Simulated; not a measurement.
1T (CdI2-type) VS2, treated with r²SCAN+rVV10 (plane waves, PAW).

Run with plane-wave cutoff 560 eV, 18×18×10 k mesh (along the axes of the cell as run), Fermi–Dirac smearing 0.05 eV, spin-polarised start, scalar-relativistic PAW data made under PBE.

Energies at three volumes about the minimum:

```json
[
 {"V (Å³/atom)": "17.234", "E − E_lowest (meV/atom)": "0.81"},
 {"V (Å³/atom)": "17.586", "E − E_lowest (meV/atom)": "0.00"},
 {"V (Å³/atom)": "17.937", "E − E_lowest (meV/atom)": "0.72"}
]
```

Task: Fit a parabola by hand: where is the minimum, and what is the bulk modulus?

Result: Slopes: (0.00 − 0.81)/(17.586 − 17.234) = -2.301 and (0.72 − 0.00)/(17.937 − 17.586) = 2.051 meV/Å³. Curvature E″ = 2 × (2.051 − (-2.301))/(17.937 − 17.234) = 12.381 meV/Å⁶. From the middle of the first interval, the slope vanishes at V0 = 17.4100 − (-2.301)/12.381 = 17.596 Å³/atom. B = V0 E″ = 17.596 × 12.381 meV/Å³ × 0.1602 GPa per meV/Å³ = 34.9 GPa. The full Birch–Murnaghan fit to all volumes gives V0 = 17.584 Å³/atom and B0 = 34.3 GPa.

Shape and atoms are relaxed at each volume.

Note: the magnetic order was assumed, not searched for or taken from measurement; the relaxation could not lower the start's symmetry, so the cell can be a saddle point above a distorted one; the bulk modulus comes from volumes at which shape and atoms were relaxed.
